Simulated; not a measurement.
in.yaml

```yaml
crystal:
  periodic: [false, false, false]
  atoms:
    - {symbol: Al, position_ang: [0.000000, 0.000000, -0.119600]}
    - {symbol: P, position_ang: [0.000000, 0.000000, -2.263800]}
    - {symbol: H, position_ang: [0.000000, 0.000000, 2.383400]}
basis:
  gaussian: {orbitals: STO-3G}
magnetization: {spin_polarized: false, initial_magnetization: 1}
correlation: {active_space: {ras: {orbitals: [14, 1, 4], electrons: 29, max_holes: 3, max_particles: 3}, fixed_orbitals: true}}
output: {forces: true}
```

```sh
$ dft run in.yaml --threads 1 --pin off --events-out ev --progress --plain --max-ram 2393MiB
```

Output:

```
198 factors; integrals over basis functions are off by at most 4.7e-5 eV
mean field evaluation 1: about -15676.6866 eV, gradient 1.9e1 eV
mean field evaluation 2: about -15676.6919 eV, gradient 1.9e1 eV
mean field evaluation 4: about -15679.0888 eV, gradient 2.0e0 eV
mean field evaluation 8: about -15679.1264 eV, gradient 5.0e-4 eV
mean field evaluation 16: about -15675.0027 eV, gradient 1.6e1 eV
mean field evaluation 32: about -15679.2403 eV, gradient 6.7e-7 eV
mean field evaluation 64: about -15679.2403 eV, gradient 6.7e-7 eV
mean field evaluation 96: about -15679.2415 eV, gradient 6.5e-1 eV
mean field -15679.24027319 eV, -576.2014522690 hartree, gradient 6.7e-7 eV, S^2 0.750000; 10 other end points of the search recorded, 0 dependent functions left out
reference -15679.24027319 eV, -576.2014522690 hartree; 15, 14 occupied and 4, 5 virtual orbitals, 198 factors
state -15683.29866827 eV, -576.3505955373 hartree
the calculation of the forces begins
Total energy: -15683.29866827 eV, -576.3505955373 hartree
Atom 0 at     0.000000     0.000000    -0.119600 Å, force     0.000000     0.000000     0.674440 eV/Å
Atom 1 at     0.000000     0.000000    -2.263800 Å, force    -0.000000    -0.000000     1.616746 eV/Å
Atom 2 at     0.000000     0.000000     2.383400 Å, force    -0.000000     0.000000    -2.291186 eV/Å
Dipole moment:     0.000000    -0.000000     0.317537 e Å
```

Natural occupations: 2.0000 2.0000 2.0000 2.0000 2.0000 1.9999 1.9999 1.9995 1.9995 1.9994 1.9920 1.9322 1.9220 1.6269 0.9842 0.3957 0.0878 0.0359 0.0250.

Forces (eV/Å):
```
Al   0.000  0.000  0.674
P    0.000  0.000  1.617
H    0.000  0.000 -2.291
```

Ran on 1 thread of Arm Neoverse V2, shared host: 1.9 s wall, 0.14 GiB peak host memory.
